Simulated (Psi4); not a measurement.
# UB2PLYP/6-311+G(d,p) (density fitting, density fitting for correlation, sweep point 4) run of SiNH4O (SMILES N[SiH]O)

Aim: the vertical ionisation energy of SiNH4O at UB2PLYP/6-311+G** (density fitting, density fitting for correlation, sweep point 4), from 2 runs. 

The calculation is run with Psi4 1.11.

4 further runs of the same task are left out: 4 set aside as unsound or not needed.

## (1) Starting point

SiNH4O has 7 atoms, charge 0, and is taken as a doublet. As SMILES, `N[SiH]O`. Geometry: relaxed at PBE0-D4/def2-TZVP. This is one conformer, not always the lowest.

Bond lengths: N1–Si2 1.723 Å, Si2–O3 1.649 Å, N1–H4 1.008 Å, N1–H5 1.009 Å, Si2–H6 1.500 Å, O3–H7 0.961 Å. Angles: N1–Si2–O3 109.4°, N1–Si2–H6 104.3°, O3–Si2–H6 112.7°, Si2–N1–H4 120.5°, Si2–N1–H5 118.7°, Si2–O3–H7 115.8°, H4–N1–H5 110.8°.

## (2) A single-point energy at UB2PLYP/6-311+G(d,p) (density fitting, density fitting for correlation, sweep point 4)

The input, job.py:

```python
import psi4

psi4.set_memory('1600 MB')
psi4.set_num_threads(1)
psi4.core.set_output_file('psi4.out', False)

molecule = psi4.geometry("""
0 2
N     -1.31317068     1.03613683    -1.08697047
Si     0.55387873     0.30046645     1.47644302
O      3.06683653    -1.27065185     0.51079297
H     -0.67255353     2.20738909    -2.44681739
H     -3.18570030     1.27216363    -0.81806244
H     -1.13213492    -1.25080972     3.14582708
H      2.79849542    -2.42338478    -0.86738429
units bohr
symmetry c1
""")

options = {'basis': '6-311+G**', 'reference': 'uks', 'puream': True, 'scf_type': 'df', 'num_frozen_docc': 7, 'dft_radial_points': 50, 'dft_spherical_points': 194, 'maxiter': 150}
psi4.set_options(options)

result = psi4.energy("b2plyp")
print('E =', round(result, 9))
for k, v in sorted(psi4.core.scalar_variables().items()):
    print(f'{k:45s} {v:18.10f}')
```

Run with:

```console
python job.py
```

psi4.out, shortened:

```text
[...]
  Running in c1 symmetry.
[...]
  Nuclear repulsion =  111.033668838006434
[...]
  Multiplicity = 2
[...]
  Nalpha       = 17
  Nbeta        = 16
[...]
    Number of basis functions: 98
[...]
   @DF-UKS iter   1:  -421.24552279962973   -4.00007e-01   9.10831e-03 ADIIS/DIIS
[...]
   @DF-UKS iter   9:  -421.54530629312876   -6.19125e-08   6.33986e-07 DIIS
[...]
   @S^2 Observed:                7.528378242E-01
[...]
    Orbital Energies [Eh]
    ---------------------
    Alpha Occupied:
       1A    -67.248765     2A    -19.723150     3A    -14.828611
       4A     -5.650551     5A     -3.908629     6A     -3.904200
       7A     -3.902847     8A     -1.148762     9A     -0.986069
      10A     -0.643522    11A     -0.579809    12A     -0.560929
      13A     -0.462272    14A     -0.443591    15A     -0.401797
      16A     -0.368825    17A     -0.242324
    Alpha Virtual:
      18A      0.019439    19A      0.033149    20A      0.048749
      21A      0.058914    22A      0.106735    23A      0.111083
      24A      0.130414    25A      0.140363    26A      0.159568
[...]
  @DF-UKS Final Energy:  -421.54530629312876
   => Energetics <=
    Nuclear Repulsion Energy =            111.0336688380064345
    One-Electron Energy =                -802.5077653389145098
    Two-Electron Energy =                 288.0906808487414992
    DFT Exchange-Correlation Energy =     -18.1618906409621559
    Empirical Dispersion Energy =           0.0000000000000000
    VV10 Nonlocal Energy =                  0.0000000000000000
    Total Energy =                       -421.5453062931287604
[...]
 Multipole Moments:
 ------------------------------------------------------------------------------------
     Multipole            Electronic (a.u.)      Nuclear  (a.u.)        Total (a.u.)
 ------------------------------------------------------------------------------------
 L = 1.  Multiply by 2.5417464519 to convert [e a0] to [Debye]
 Dipole X            :          1.7962419           -2.4866306           -0.6903887
 Dipole Y            :          0.3851273           -0.1750497            0.2100776
 Dipole Z            :          0.9576601           -1.5405283           -0.5828682
 Magnitude           :                                                    0.9276338
[...]
```

Standard output:

```text
E = -421.701971071
B2PLYP DOUBLE-HYBRID CORRECTION ENERGY             -0.1566647779
B2PLYP TOTAL ENERGY                              -421.7019710710
CURRENT ENERGY                                   -421.7019710710
CURRENT REFERENCE ENERGY                         -421.5453062931
DD SOLVATION ENERGY                                 0.0000000000
DFT FUNCTIONAL TOTAL ENERGY                      -421.5453062931
DFT TOTAL ENERGY                                 -421.7019710710
DFT VV10 ENERGY                                     0.0000000000
DFT XC ENERGY                                     -18.1618906410
DOUBLE-HYBRID CORRECTION ENERGY                    -0.1566647779
GRID ELECTRONS ALPHA                               17.0000163410
GRID ELECTRONS BETA                                15.9999938885
GRID ELECTRONS TOTAL                               33.0000102296
NUCLEAR REPULSION ENERGY                          111.0336688380
ONE-ELECTRON ENERGY                              -802.5077653389
PCM POLARIZATION ENERGY                             0.0000000000
PE ENERGY                                           0.0000000000
SCF ITERATION ENERGY                             -421.5453062931
SCF ITERATIONS                                      9.0000000000
SCF TOTAL ENERGY                                 -421.5453062931
TWO-ELECTRON ENERGY                               288.0906808487
XC GRID RADIAL POINTS                              50.0000000000
XC GRID SPHERICAL POINTS                          194.0000000000
XC GRID TOTAL POINTS                            66646.0000000000
```

Run time: 4.2 s. Hardware: 1 thread of Intel Xeon Platinum 8488C (Sapphire Rapids), shared host; peak memory 0.39 GiB.

## (3) The singlet cation, same level

The input, run.py:

```python
import psi4

psi4.set_memory(1600000000)
psi4.set_num_threads(1)
psi4.set_output_file('psi4.out', False)

geom = psi4.geometry("""
1 1
N     -1.31317068     1.03613683    -1.08697047
Si     0.55387873     0.30046645     1.47644302
O      3.06683653    -1.27065185     0.51079297
H     -0.67255353     2.20738909    -2.44681739
H     -3.18570030     1.27216363    -0.81806244
H     -1.13213492    -1.25080972     3.14582708
H      2.79849542    -2.42338478    -0.86738429
units bohr
symmetry c1
""")

psi4.set_options({
    'basis': '6-311+G**',
    'reference': 'rks',
    'puream': True,
    'scf_type': 'df',
    'num_frozen_docc': 7,
    'dft_radial_points': 50,
    'dft_spherical_points': 194,
})

e_tot, wfn = psi4.energy("b2plyp", molecule=geom, return_wfn=True)
print(f'b2plyp energy: {e_tot:.10f} Eh')
```

Run with:

```console
python run.py
```

psi4.out, shortened:

```text
[...]
  Running in c1 symmetry.
[...]
  Nuclear repulsion =  111.033668838006434
[...]
  Multiplicity = 1
[...]
  Nalpha       = 16
  Nbeta        = 16
[...]
    Number of basis functions: 98
[...]
   @DF-RKS iter   1:  -420.98059658408880   -1.35081e-01   8.62217e-03 ADIIS/DIIS
[...]
   @DF-RKS iter   9:  -421.25867509549659   -2.05649e-08   3.09779e-07 DIIS
[...]
    Orbital Energies [Eh]
    ---------------------
    Doubly Occupied:
       1A    -67.557444     2A    -19.958445     3A    -15.089557
       4A     -5.954215     5A     -4.211679     6A     -4.207352
       7A     -4.206360     8A     -1.377810     9A     -1.227399
      10A     -0.879198    11A     -0.817908    12A     -0.798287
      13A     -0.702620    14A     -0.670117    15A     -0.630535
      16A     -0.591686
[...]
  @DF-RKS Final Energy:  -421.25867509549659
   => Energetics <=
    Nuclear Repulsion Energy =            111.0336688380064345
    One-Electron Energy =                -793.9178584865994708
    Two-Electron Energy =                 279.6326434775299390
    DFT Exchange-Correlation Energy =     -18.0071289244334771
    Empirical Dispersion Energy =           0.0000000000000000
    VV10 Nonlocal Energy =                  0.0000000000000000
    Total Energy =                       -421.2586750954965851
[...]
 Multipole Moments:
 ------------------------------------------------------------------------------------
     Multipole            Electronic (a.u.)      Nuclear  (a.u.)        Total (a.u.)
 ------------------------------------------------------------------------------------
 L = 1.  Multiply by 2.5417464519 to convert [e a0] to [Debye]
 Dipole X            :          1.4757706           -2.4866306           -1.0108601
 Dipole Y            :          0.9139699           -0.1750497            0.7389201
 Dipole Z            :          1.6501778           -1.5405283            0.1096495
 Magnitude           :                                                    1.2569264
[...]
```

The script printed:

```text
b2plyp energy: -421.4186957015 Eh
```

Run time: 3.3 s. Hardware: 1 thread of Intel Xeon Platinum 8488C (Sapphire Rapids), shared host; peak memory 0.38 GiB.

## (4) What came out

At UB2PLYP/6-311+G** (density fitting, density fitting for correlation, sweep point 4), 7 core orbitals frozen:

| quantity | value |
| --- | --- |
| doublet SiNH4O: total energy | -421.70197 Eh |
| doublet SiNH4O: HOMO energy (SCF part's orbitals) (highest over α and β) | -6.59 eV |
| doublet SiNH4O: LUMO energy (SCF part's orbitals) (lowest over α and β) | -0.70 eV |
| doublet SiNH4O: ⟨S²⟩ | 0.753 |
| singlet cation: total energy | -421.41870 Eh |
| singlet cation: HOMO energy (SCF part's orbitals) | -16.10 eV |
| singlet cation: LUMO energy (SCF part's orbitals) | -8.89 eV |
| singlet cation: HOMO–LUMO gap (SCF part's orbitals) | 7.22 eV |
| vertical ionisation energy (to the singlet cation) | 7.708 eV |

What this shows: Removing an electron at fixed nuclei costs 7.71 eV (178 kcal/mol). Only the singlet of the ionised species was computed; a triplet could lie lower.
